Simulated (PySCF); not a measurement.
Compound: cyclobutanecarbaldehyde, C5H8O.
Z-matrix (Å and degrees, PBE0-D3(BJ)/def2-SVP geometry), rows numbered from 1:
```
O 
C   1  1.2024
C   2  1.4974  1  124.78
C   3  1.5581  2  114.83  1   105.10
C   4  1.5425  3   88.66  2  -132.40
C   3  1.5358  2  117.70  1     1.69
H   2  1.1232  1  120.57  3   177.65
H   3  1.1031  2  108.66  1  -129.77
H   4  1.1011  3  112.23  2   -18.19
H   4  1.0993  3  116.52  2   107.48
H   5  1.1001  4  112.33  3  -102.86
H   5  1.0997  4  116.27  3   131.85
H   6  1.0992  3  116.50  2  -109.88
H   6  1.0997  3  110.60  2    14.63
```

Level of theory: PySCF 2.14.0, delta-SCF UKS SCAN, pcX-2 on the ionised atom, pcseg-1 elsewhere, spin-free X2C. Every row has its own mixed basis.

| ionised atom | basis functions | E(ionised) (Eh) | binding energy (eV) |
| --- | --- | --- | --- |
| C2 | 155 | -259.72496 | 293.349 |
| C3 | 155 | -259.81283 | 290.892 |
| C4 | 155 | -259.81339 | 290.860 |
| C5 | 155 | -259.81860 | 290.718 |
| O1 | 155 | -250.75908 | 537.918 |

Task: Fill in the total energy of each ground state.

Result: With binding energy = E(ionised) − E(ground) and 27.2114 eV a hartree:

```tsv
atom	binding energy (Eh)	E(ground) (Eh)
C2	10.7804	-270.5053
C3	10.6901	-270.5029
C4	10.6889	-270.5023
C5	10.6837	-270.5023
O1	19.7681	-270.5272
```

Task: How much do the ground-state energies differ, and what would follow from using one of them for all holes?

Result: They run from -270.5272 Eh (core basis on O1) to -270.5023 Eh (on C5), 0.0249 Eh or 0.68 eV apart, though the state is the same; only basis and grid differ. Pairing the ion of C5 with the ground state of O1 would put its binding energy 0.68 eV too high.

The listed C 1s values span 2.63 eV, from C5 (bonded to 2 C and 2 H) to C2 (bonded to O (double bond), C and H). The widest gap between neighbouring values is 2.46 eV, between 290.89 and 293.35 eV. Summing the Pauling electronegativity differences to the bonded atoms, each weighted by its formal bond order, gives -0.70 for the lowest site and +1.43 for the highest; no listed site has a larger sum than the highest. The values 290.86 and 290.89 eV lie too close for their order to be trusted.

Only 1s holes are shown. Topologically equivalent atoms share the value of their first member; where this conformer doesn't relate them by symmetry, their own values could differ. Geometry: PBE0-D3(BJ)/def2-SVP, one conformer, isolated molecule.

Cost: the PySCF run behind this (14 atoms in its input) needed 44 s (wall time) on one thread (processor not recorded).
